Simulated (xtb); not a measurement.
# C4H8 (trans-2-butene) at GFN0-xTB

Aim: the vertical singlet–triplet gap of C4H8 (trans-2-butene) at GFN0-xTB, from 2 runs. 

The results are computed with xtb 6.7.1.

7 further runs of the same task are left out: 7 set aside as unsound or not needed.

## Step 1: The molecule

C4H8 has 12 atoms, charge 0, and is taken as a singlet. SMILES: `C/C=C/C`. Geometry: relaxed at GFN2-xTB.

Bond lengths: C1–C2 1.499 Å, C2–C3 1.323 Å, C3–C4 1.499 Å, C1–H5 1.087 Å, C1–H6 1.090 Å, C1–H7 1.090 Å, C2–H8 1.083 Å, C3–H9 1.082 Å, C4–H10 1.090 Å, C4–H11 1.086 Å, C4–H12 1.090 Å. Some angles: C1–C2–C3 124.2°, C2–C3–C4 124.1°, C1–C2–H8 116.4°, C3–C2–H8 119.4°, C2–C1–H5 110.9°, C2–C1–H6 110.7°, C2–C1–H7 110.7°, C2–C3–H9 119.5°, C4–C3–H9 116.5°, C3–C4–H10 110.7°.

## Step 2: Energy and forces at GFN0-xTB

Input file detailed.inp:

```
$chrg 0
$spin 0
$end
```

Input file geom.xyz:

```xyz
12

C     -1.36994     1.36084     0.26216
C     -0.65626     0.07447    -0.02451
C      0.65781    -0.07344     0.02572
C      1.36943    -1.36100    -0.26218
H     -2.44511     1.23894     0.16339
H     -1.15352     1.70420     1.27348
H     -1.04729     2.14163    -0.42623
H     -1.27673    -0.77322    -0.28593
H      1.27938     0.77307     0.28765
H      1.17245    -1.68921    -1.28249
H      2.44297    -1.24769    -0.13942
H      1.02681    -2.14860     0.40835
```

Launch:

```
$ xtb geom.xyz --json --gfn 0 --input detailed.inp --grad | tee run.log
```

The log of the run:

```text
* xtb version 6.7.1
[...]
          :  # basis functions                  32          :
[...]
          :  # electrons                        24          :
[...]
 Zeroth order Hamiltonian       ...        0 min,  0.000 sec ( 10.524%)
[...]
         ::                     SUMMARY                     ::
         :::::::::::::::::::::::::::::::::::::::::::::::::::::
         :: total energy             -12.886866067815 Eh    ::
         :: gradient norm              0.012622375796 Eh/a0 ::
         :: HOMO-LUMO gap              4.913012004640 eV    ::
         ::.................................................::
         :: H0 energy                -13.104347942664 Eh    ::
         :: repulsion energy           0.235641412129 Eh    ::
         :: electrostat energy        -0.015693218287 Eh    ::
         :: -> Gsolv                   0.000000000000 Eh    ::
         ::    -> Gsasa                0.000000000000 Eh    ::
         ::    -> Gshift               0.000000000000 Eh    ::
         :: dispersion energy         -0.002466318993 Eh    ::
         :: short-range corr.          0.000000000000 Eh    ::
         :: add. restraining           0.000000000000 Eh    ::
         :: total charge               0.000000000000 e     ::
         :::::::::::::::::::::::::::::::::::::::::::::::::::::
[...]
        12        2.0000           -0.4313315             -11.7371 (HOMO)
        13                         -0.2507816              -6.8241 (LUMO)
[...]
     #   Z          covCN         q      C6AA      α(0)
     1   6 C        3.755    -0.320    30.450     7.962
     2   6 C        2.887    -0.106    32.339     9.294
     3   6 C        2.887    -0.106    32.343     9.294
     4   6 C        3.755    -0.320    30.451     7.963
     5   1 H        0.925     0.104     1.748     2.067
     6   1 H        0.925     0.111     1.688     2.032
     7   1 H        0.925     0.111     1.688     2.032
     8   1 H        0.925     0.100     1.785     2.089
     9   1 H        0.925     0.100     1.784     2.089
    10   1 H        0.925     0.111     1.688     2.032
    11   1 H        0.925     0.104     1.747     2.067
    12   1 H        0.925     0.111     1.688     2.032
[...]
          | TOTAL ENERGY              -12.886866067815 Eh   |
          | GRADIENT NORM               0.012622375796 Eh/α |
          | HOMO-LUMO GAP               4.913012004640 eV   |
           -------------------------------------------------
[...]
```

Standard error:

```text
normal termination of xtb
```

It took 0.034 s on 1 thread of Intel Xeon Platinum 8375C at 2.90GHz (Ice Lake), shared host.

## Step 3: The triplet

Input file geom.xyz:

```xyz
12
start
C     -1.369940     1.360840     0.262160
C     -0.656260     0.074470    -0.024510
C      0.657810    -0.073440     0.025720
C      1.369430    -1.361000    -0.262180
H     -2.445110     1.238940     0.163390
H     -1.153520     1.704200     1.273480
H     -1.047290     2.141630    -0.426230
H     -1.276730    -0.773220    -0.285930
H      1.279380     0.773070     0.287650
H      1.172450    -1.689210    -1.282490
H      2.442970    -1.247690    -0.139420
H      1.026810    -2.148600     0.408350
```

Launch:

```
$ xtb --gfn 0 --grad -u 2 -- geom.xyz > out.txt
```

The log of the run:

```text
* xtb version 6.7.1
[...]
          :  # basis functions                  32          :
[...]
          :  # electrons                        24          :
[...]
 Zeroth order Hamiltonian       ...        0 min,  0.000 sec ( 11.874%)
[...]
         ::                     SUMMARY                     ::
         :::::::::::::::::::::::::::::::::::::::::::::::::::::
         :: total energy             -12.706316198868 Eh    ::
         :: gradient norm              0.296487517824 Eh/a0 ::
         :: HOMO-LUMO gap              2.614105127837 eV    ::
         ::.................................................::
         :: H0 energy                -12.923798073717 Eh    ::
         :: repulsion energy           0.235641412129 Eh    ::
         :: electrostat energy        -0.015693218287 Eh    ::
         :: -> Gsolv                   0.000000000000 Eh    ::
         ::    -> Gsasa                0.000000000000 Eh    ::
         ::    -> Gshift               0.000000000000 Eh    ::
         :: dispersion energy         -0.002466318993 Eh    ::
         :: short-range corr.          0.000000000000 Eh    ::
         :: add. restraining           0.000000000000 Eh    ::
         :: total charge               0.000000000000 e     ::
         :::::::::::::::::::::::::::::::::::::::::::::::::::::
[...]
        13        1.0000           -0.2507816              -6.8241 (HOMO)
        14                         -0.1547150              -4.2100 (LUMO)
[...]
     #   Z          covCN         q      C6AA      α(0)
     1   6 C        3.755    -0.320    30.450     7.962
     2   6 C        2.887    -0.106    32.339     9.294
     3   6 C        2.887    -0.106    32.343     9.294
     4   6 C        3.755    -0.320    30.451     7.963
     5   1 H        0.925     0.104     1.748     2.067
     6   1 H        0.925     0.111     1.688     2.032
     7   1 H        0.925     0.111     1.688     2.032
     8   1 H        0.925     0.100     1.785     2.089
     9   1 H        0.925     0.100     1.784     2.089
    10   1 H        0.925     0.111     1.688     2.032
    11   1 H        0.925     0.104     1.747     2.067
    12   1 H        0.925     0.111     1.688     2.032
[...]
          | TOTAL ENERGY              -12.706316198868 Eh   |
          | GRADIENT NORM               0.296487517824 Eh/α |
          | HOMO-LUMO GAP               2.614105127837 eV   |
           -------------------------------------------------
[...]
```

Standard error:

```text
normal termination of xtb
```

It took 0.034 s on 1 thread of Intel Xeon Platinum 8375C at 2.90GHz (Ice Lake), shared host.

## Step 4: Results

Level: GFN0-xTB.

```
                                        quantity         value
                           singlet: total energy  -12.88687 Eh
                          singlet: dipole moment        0.00 D
                            singlet: HOMO energy     -11.74 eV
                            singlet: LUMO energy      -6.82 eV
                          singlet: HOMO–LUMO gap       4.91 eV
                      singlet: dispersion energy  -6.48 kJ/mol
               singlet: largest force on an atom    0.396 eV/Å
         singlet: mean polarisability (D4 model)    51.0 bohr³
                           triplet: total energy  -12.70632 Eh
                          triplet: dipole moment        0.01 D
            triplet: HOMO energy (partly filled)      -6.82 eV
                            triplet: LUMO energy      -4.21 eV
                      triplet: dispersion energy  -6.48 kJ/mol
               triplet: largest force on an atom   10.737 eV/Å
         triplet: mean polarisability (D4 model)    51.0 bohr³
vertical energy of the triplet above the singlet      4.913 eV
```

The method runs without spin polarisation, so open shells lack the exchange term that lowers high spin: such gaps come out too high and can have the wrong sign. The largest force (singlet) is 0.40 eV/Å: the shape isn't a stationary point for this species at this level. At this shape the triplet lies 4.91 eV (474 kJ/mol) above the singlet.
